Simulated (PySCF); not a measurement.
Protonation sites of ethyl vinyl ether

System: `C=COCC` (C4H8O). Atom numbers as in the mapped SMILES `[CH2:1]=[CH:2][O:3][CH2:4][CH3:5]`.

Energies: ωB97X-D3(BJ)/def2-TZVP (PySCF, density fitting, integration grid level 2) on PBE0-D3(BJ)/def2-SVP structures. Thermal corrections: PBE0-D3(BJ)/def2-SVP frequencies, unscaled, ideal gas at 298.15 K and 1 bar, quasi-RRHO entropy.

```
              site      product  PA / eV  GB / eV  gas share  above best in DMF / eV
C1 (alkene carbon)  C/C=[O+]\CC     9.13     8.84   > 99.9 %                   0.000
 O3 (ether oxygen)   C=C[OH+]CC     8.09     7.79    < 0.1 %                   0.904
```

PA is −ΔH and GB is −ΔG of B + H⁺ → BH⁺ in the gas phase. Shares are Boltzmann weights among the listed products; an error of 10 kJ/mol changes a ratio about 56-fold. Sites whose products fell apart, merged with another or lost in a GFN2-xTB screen aren't listed. Values in solvent are IEF-PCM free energies relative to the most favourable product.

Among these, C1 (alkene carbon) wins by 1.04 eV in gas-phase free energy over O3.

In DMF the product from C1 is solvated 2.38 eV more strongly than the parent (electrostatics only).

Measured values (NIST Chemistry WebBook, evaluated or the median of agreeing entries): proton affinity (−ΔH) 870 kJ/mol (computed 880, difference 10); gas-phase basicity (−ΔG) 840 kJ/mol (computed 852, difference 12). These are compared with the most favourable site that keeps the skeleton.

Run with `OMP_NUM_THREADS=1 python redox_run.py task.json out` on 1 thread of AMD EPYC 7R13, a shared host. Structures, frequencies and single points: 9 min of wall time.

Differences come from unrounded values, so a last digit can differ from that of the printed terms.
